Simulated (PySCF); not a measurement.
Gas-phase reaction: 2 Cl + 3 CH3CF3 + 2 CH2Cl2 = 6 CH2ClF + C2HF3

Energies from PySCF, thermal terms from the rigid-rotor harmonic-oscillator model, ideal gas at 1 bar. † marks an energy on the PBE0/def2-TZVP geometry and frequencies. MP2 freezes the core. Open shells (unrestricted): Cl (multiplicity 2, electronic degeneracy 6); the rest are closed-shell singlets. Spin-orbit splitting is ignored; it lowers the true energy and changes the entropy of Cl. MP2 isn't extrapolated to the basis-set limit; its ΔH°(298 K) is 240.3 kJ in def2-SVP and 127.6 kJ in def2-TZVPP. The harmonic model lacks anharmonicity and excited electronic states, which grow with temperature; levels with a mode under 35 cm⁻¹ are left out. Internal rotation in CH3CF3 is treated as a harmonic vibration of one conformer, which makes the entropy rough.

```tsv
level	ΔE electronic, kJ	ΔH°(298 K), kJ	ΔS°(298 K), J/K	ΔG°(1400 K), kJ
BLYP/def2-TZVP†	37	37	142	-130
M06-2X/def2-TZVP†	112	112	142	-55
MP2/def2-SVP†	240	240	142	74
PBE/def2-TZVP†	49	49	142	-117
PBE0/def2-SVP†	187	187	142	20
r2SCAN/def2-TZVP†	117	117	142	-50
LDA/def2-TZVP†	56	56	142	-111
```
ΔH° is lowest at BLYP/def2-TZVP† and highest at MP2/def2-SVP†. No reference value is set beside these.
